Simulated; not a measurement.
Results of PBEsol (PAW) for bcc Fe.

A relaxed, unreconstructed slab of the (111) face has 18 atoms, two equal faces of 13.459 Å² each and an energy of -80073.8325 eV. A bulk cell of 3 atoms with the same orientation and in-plane k mesh has -13346.5485 eV. Energies are extrapolated to zero smearing.

Numerical settings: plane-wave cutoff 500 eV, 18×18×1 k mesh (along the axes of the cell as run), Fermi–Dirac smearing 0.1 eV, spin-polarised with parallel moments, scalar-relativistic PAW data made under PBE.

Worked out: γ = (E_slab − N E_bulk per atom)/2A = [-80073.8325 − 18 × (-13346.5485/3)]/(2 × 13.459) = 0.2028 eV/Å². With 16.022 J/m² per eV/Å² this is 3.25 J/m², or 2.73 eV per surface cell and face.

The program is a first-principles code.
